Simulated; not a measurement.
Input (B3LYP-D3(BJ)/def2-TZVP):

Input:
```yaml
crystal:
  periodic: [false, false, false]
  atoms:
    - {symbol: N, position_ang: [0.67821943, 0.21322225, 0.19325834]}
    - {symbol: C, position_ang: [-0.46105180, -0.14494793, -0.13137652]}
    - {symbol: H, position_ang: [-0.64365366, -1.11460559, -0.61374944]}
    - {symbol: H, position_ang: [-1.33757157, 0.49173741, 0.04920014]}
basis:
  gaussian:
    orbitals: def2-TZVP
hamiltonian:
  xc: b3lyp
  dispersion: d3bj
magnetization: {spin_polarized: true, initial_magnetization: 1}
phonons: {temperatures: {t_min: 298.15, t_max: 298.15, t_step: 100}}
```

Output:

```
Functional definition: B3LYP
integrals: 0.01 GiB planned
423 factors; their error is unknown
mean field: 0.17 GiB planned
mean field evaluation 1: about -2555.2821 eV, gradient 2.6e1 eV
mean field evaluation 2: about -2554.2482 eV, gradient 3.0e1 eV
mean field evaluation 4: about -2558.4626 eV, gradient 2.0e0 eV
mean field evaluation 8: about -2558.4813 eV, gradient 5.5e-2 eV
mean field evaluation 16: about -2558.4814 eV, gradient 3.0e-5 eV
mean field -2558.48136915 eV, -94.0224561155 hartree, gradient 3.0e-5 eV, S^2 0.759742; 0 other end points of the search recorded, 0 dependent functions left out
the calculation of the forces begins
reference -2558.48154365 eV, -94.0224625282 hartree; 8, 7 occupied and 66, 67 virtual orbitals, 423 factors
these checks for a lower state are left out or cut short: stability, starts, cluster_reference, orbital_swaps, neighbouring_geometries, increment
integrals: 0.01 GiB planned
423 factors; their error is unknown
mean field: 0.17 GiB planned
mean field -2558.48129100 eV, -94.0224532435 hartree, gradient 2.5e-6 eV, S^2 0.759806; 0 other end points of the search recorded, 0 dependent functions left out
the calculation of the forces begins
reference -2558.48146544 eV, -94.0224596540 hartree; 8, 7 occupied and 66, 67 virtual orbitals, 423 factors
these checks for a lower state are left out or cut short: stability, starts, cluster_reference, orbital_swaps, neighbouring_geometries, increment
integrals: 0.01 GiB planned
423 factors; their error is unknown
mean field: 0.17 GiB planned
mean field -2558.48128556 eV, -94.0224530433 hartree, gradient 2.7e-6 eV, S^2 0.759679; 0 other end points of the search recorded, 0 dependent functions left out
the calculation of the forces begins
reference -2558.48146012 eV, -94.0224594583 hartree; 8, 7 occupied and 66, 67 virtual orbitals, 423 factors
these checks for a lower state are left out or cut short: stability, starts, cluster_reference, orbital_swaps, neighbouring_geometries, increment
integrals: 0.01 GiB planned
423 factors; their error is unknown
mean field: 0.17 GiB planned
mean field evaluation 32: about -2558.4810 eV, gradient 2.4e-1 eV
mean field -2558.48121819 eV, -94.0224505675 hartree, gradient 2.7e-6 eV, S^2 0.759691; 0 other end points of the search recorded, 0 dependent functions left out
the calculation of the forces begins
reference -2558.48139285 eV, -94.0224569862 hartree; 8, 7 occupied and 66, 67 virtual orbitals, 423 factors
these checks for a lower state are left out or cut short: stability, starts, cluster_reference, orbital_swaps, neighbouring_geometries, increment
integrals: 0.01 GiB planned
423 factors; their error is unknown
mean field: 0.17 GiB planned
mean field -2558.48121825 eV, -94.0224505697 hartree, gradient 2.5e-6 eV, S^2 0.759794; 0 other end points of the search recorded, 0 dependent functions left out
the calculation of the forces begins
reference -2558.48139259 eV, -94.0224569766 hartree; 8, 7 occupied and 66, 67 virtual orbitals, 423 factors
these checks for a lower state are left out or cut short: stability, starts, cluster_reference, orbital_swaps, neighbouring_geometries, increment
integrals: 0.01 GiB planned
423 factors; their error is unknown
mean field: 0.17 GiB planned
mean field -2558.48127220 eV, -94.0224525525 hartree, gradient 2.7e-6 eV, S^2 0.759731; 0 other end points of the search recorded, 0 dependent functions left out
the calculation of the forces begins
reference -2558.48144660 eV, -94.0224589615 hartree; 8, 7 occupied and 66, 67 virtual orbitals, 423 factors
these checks for a lower state are left out or cut short: stability, starts, cluster_reference, orbital_swaps, neighbouring_geometries, increment
integrals: 0.01 GiB planned
423 factors; their error is unknown
mean field: 0.17 GiB planned
mean field -2558.48127767 eV, -94.0224527536 hartree, gradient 2.7e-6 eV, S^2 0.759753; 0 other end points of the search recorded, 0 dependent functions left out
the calculation of the forces begins
reference -2558.48145228 eV, -94.0224591702 hartree; 8, 7 occupied and 66, 67 virtual orbitals, 423 factors
these checks for a lower state are left out or cut short: stability, starts, cluster_reference, orbital_swaps, neighbouring_geometries, increment
integrals: 0.01 GiB planned
423 factors; their error is unknown
mean field: 0.17 GiB planned
mean field evaluation 64: about -2558.4812 eV, gradient 2.1e-1 eV
mean field -2558.48135792 eV, -94.0224557027 hartree, gradient 2.7e-6 eV, S^2 0.759737; 0 other end points of the search recorded, 0 dependent functions left out
the calculation of the forces begins
reference -2558.48153239 eV, -94.0224621141 hartree; 8, 7 occupied and 66, 67 virtual orbitals, 423 factors
these checks for a lower state are left out or cut short: stability, starts, cluster_reference, orbital_swaps, neighbouring_geometries, increment
integrals: 0.01 GiB planned
423 factors; their error is unknown
mean field: 0.17 GiB planned
mean field -2558.48135974 eV, -94.0224557695 hartree, gradient 2.7e-6 eV, S^2 0.759746; 0 other end points of the search recorded, 0 dependent functions left out
the calculation of the forces begins
reference -2558.48153428 eV, -94.0224621836 hartree; 8, 7 occupied and 66, 67 virtual orbitals, 423 factors
Total energy: -2558.54032256 eV, -94.0246226132 hartree
Atom 0 at     0.678219     0.213222     0.193258 Å, force    -0.000370    -0.000116    -0.000105 eV/Å
Atom 1 at    -0.461052    -0.144948    -0.131377 Å, force     0.000332     0.000105     0.000095 eV/Å
Atom 2 at    -0.643654    -1.114606    -0.613749 Å, force     0.000018     0.000008     0.000006 eV/Å
Atom 3 at    -1.337572     0.491737     0.049200 Å, force     0.000019     0.000004     0.000005 eV/Å
Dipole moment:    -0.477214    -0.150029    -0.135982 e Å
Vibrations: 935.43 994.86 1379.39 1724.50 2963.27 3016.77 cm⁻¹, zero-point energy 0.682795 eV
```

It need not be the lowest isomer of its formula.
